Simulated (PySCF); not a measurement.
## Telling isomers of C$_{4}$H$_{5}$B apart by NMR

[PySCF: shieldings: GIAO PBE0/pcSseg-1; geometry: PBE0-D3(BJ)/def2-SVP; spin–spin couplings from B3LYP/pcJ-1 (spin–dipole term left out of most H,H and C,H couplings); rapidly exchanging positions averaged; relativity neglected; a single conformation; no solvent]

δ = σ(ref) − σ, references computed at the same level: ¹H (σref 31.27) and ¹³C (σref 184.41) against TMS. Multiplet labels drop J under 1 Hz and among equivalent protons, and merge close values. Unscaled 3J(H,H) run several per cent high. Where no couplings were computed, multiplicities follow the n + 1 count of equivalent neighbours, and m marks all less simple cases (inequivalent or close neighbours, rings, F or P nearby). Vicinal couplings that depend on rotamer populations or ring flexing (ring, CH–CH, X–H and H–F types) are those of the one conformer. Couplings to H on boron are left out. Carbons bonded to boron are broad in practice. Shifts are as computed. Against solution values, carbons near 30 ppm lie about +2 ppm off and those near 130 ppm about +5 ppm. Of 1211 compounds with measured shifts, 218 miss one by over three times the rms of a fit or turn the order of signals round; such compounds aren't used in these exercises.

(1) Tabulate the signals of `BC#CC=C`, `C#CBC=C`, `B1C=CC=C1` and their relative energies.

(2) What is the quickest way to tell BC#CC=C from B1C=CC=C1?

(3) What is the quickest way to tell BC#CC=C from C#CBC=C?

(4) What is the quickest way to tell C#CBC=C from B1C=CC=C1?

Results:

(1) 
```tsv
SMILES	carbon types	δC	δH	E rel. (kcal/mol)
BC#CC=C	2×C 1×CH 1×CH2	151.0, 150.2, 126.8, 111.9	6.71 (br, 2H), 6.50 (m, 1H), 6.48 (m, 1H), 6.35 (m, 1H)	21.2
C#CBC=C	1×C 2×CH 1×CH2	159.3, 150.3, 127.2, 96.8	7.23 (m, 1H), 7.19 (m, 1H), 6.82 (m, 1H), 6.12 (br, 1H), 4.46 (s, 1H)	17.1
B1C=CC=C1	4×CH	169.0, 134.1	7.01 (br, 1H), 6.57 (m, 2H), 5.55 (m, 2H)	0.0
```

Energies are electronic energies at PBE0/pcSseg-1 on these geometries, without zero-point or thermal terms, each for the one conformer computed, which needn't be the lowest.

(2) Count the carbon signals: 4 against 2. The first has an alkyne carbon (C) at 151.0 ppm, the second an alkene CH at 169.0 ppm.

(3) Both give the same number of carbon signals, but DEPT or the intensities differ. The first has an alkyne carbon (C) at 151.0 ppm, the second an alkene CH at 150.3 ppm. Their most deshielded carbons lie at 151.0 and 159.3 ppm. In the proton spectra the most deshielded non-exchanging signals are 6.71 (br, 2H) and 7.23 (m, 1H).

(4) Count the carbon signals: 4 against 2. The first has a terminal =CH2 carbon at 159.3 ppm, the second an alkene CH at 169.0 ppm.

Wall time of the runs with 10 atoms in the input: PBE0/pcSseg-1 NMR shielding (3 runs), 4.6 to 9.8 s each; B3LYP/pcJ-1 indirect spin-spin coupling (2 runs), 15 to 20 s each. They ran on one thread (processor not recorded). The times give a sense of scale, and aren't a controlled comparison.
